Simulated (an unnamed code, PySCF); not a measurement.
Molecule: trifluoroacetic acid, C₂HF₃O₂, charge 0, multiplicity 1. SMILES: O=C(O)C(F)(F)F
Structure (B3LYP-D3(BJ)/def2-TZVP (unnamed code) minimum search):
```xyz
8

O      1.5738    -0.8797     0.3925
C      0.9301     0.2182    -0.0117
O      1.4257     1.2579    -0.3227
C     -0.5979    -0.0420    -0.0249
F     -1.0263    -0.3704     1.2030
F     -1.2494     1.0441    -0.4257
F     -0.8926    -1.0508    -0.8583
H      2.5259    -0.6890     0.3912
```


Wanted: enthalpy of formation at 298 K (from the atomisation energy, B3LYP-D3(BJ)/def2-TZVP harmonic zero-point and thermal terms from the unnamed code, and the atoms' enthalpies of formation in the G2/97 table; no spin-orbit terms, and no core term in the frozen-core levels), in kcal/mol. Cores are frozen in the correlated levels unless marked. UHF or UKS for open shells. No spin-orbit coupling. Non-relativistic. The coupled-cluster limit lacks core correlation, which all-electron functionals hold. Basis-set limits of correlation are two-point, X^-3; Hartree-Fock from the larger set. The bracket is a focal-point correction in the basis named.

```tsv
level	program	enthalpy of formation at 298 K (kcal/mol)
HF/cc-pVQZ	unnamed code	49.3
HF-D3(BJ)/def2-TZVPD	PySCF + dftd3	26.2
```

**Question.** Estimate the value at RI-MP2/CBS(cc-pVTZ,cc-pVQZ)+[CCSD(T)-MP2]/cc-pVTZ as computed with the unnamed code.

**Answer.** -246.3 kcal/mol
